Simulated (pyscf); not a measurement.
H₃C–OH + HO–SiH₃ -> H₃C–O–SiH₃ + H₂O, a four-centre exchange (singlet surface; H–O, O–Si broken, O–Si, H–O formed). Structures and frequencies: ωB97X-D3(BJ)/def2-SVP in PySCF. Energies in kcal/mol from the separated reactants.

Small-basis levels: PySCF, no dispersion term, spherical d functions. AM1 to PM7: differences of heats of formation from MOPAC, which are fitted to 298 K values and so differ in kind from electronic energies by zero-point and thermal terms. GFN2-xTB: tblite. Cost: rough CPU time at the saddle relative to B3LYP/6-31G*, from one job on a shared machine.

| level | barrier | reaction energy | cost |
|---|---|---|---|
| MP2/6-31G* | 20.8 | -1.0 | 0.10 |
| BP86/6-31G* | ___ | +0.8 | 1 |
| B3LYP/STO-3G | -4.1 | +0.7 | 0.5 |
| B3LYP/3-21G | -2.4 | +3.1 | 0.8 |
| B3LYP/LANL2DZ | 14.5 | +1.4 | 0.8 |
| PBE/def2-SVP | ___ | +1.3 | 2 |
| GFN2-xTB | 28.7 | -0.2 | – |
| AM1 | 35.5 | +2.4 | – |
| PM7 | 36.9 | -1.2 | – |
| ωB97M-D3(BJ)/def2-TZVP | ___ | -0.3 | – |

**Question.** Complete the blanks.

**Answer.** 
- BP86/6-31G*, barrier: 15.2
- PBE/def2-SVP, barrier: 11.8
- ωB97M-D3(BJ)/def2-TZVP, barrier: 21.7

Against the last row the barrier runs from -25.8 (B3LYP/STO-3G) to +15.2 kcal/mol (PM7). At B3LYP/STO-3G, B3LYP/3-21G this geometry lies under one side, so the entry may be no barrier of that level: it is a single point on another level's saddle. ωB97M-D3(BJ)/def2-TZVP has limits of its own. On the reactant side the descent ends in a complex, 5.2 kcal/mol under the separated species and 26.8 kcal/mol under the saddle at ωB97X-D3(BJ)/def2-TZVP. On the product side the descent ends in a complex, 4.7 kcal/mol under the separated species and 27.1 kcal/mol under the saddle at ωB97X-D3(BJ)/def2-TZVP. H₃C–O–SiH₃ lies 23.7 kcal/mol over its isomer H₃C–SiH₂–OH (electronic energy, ωB97M-D3(BJ)/def2-TZVP). A second saddle between the same species, where the exchange takes place at carbon instead of silicon, lies far higher at ωB97X-D3(BJ)/def2-SVP. The saddle used here need not be the lowest between these sides.
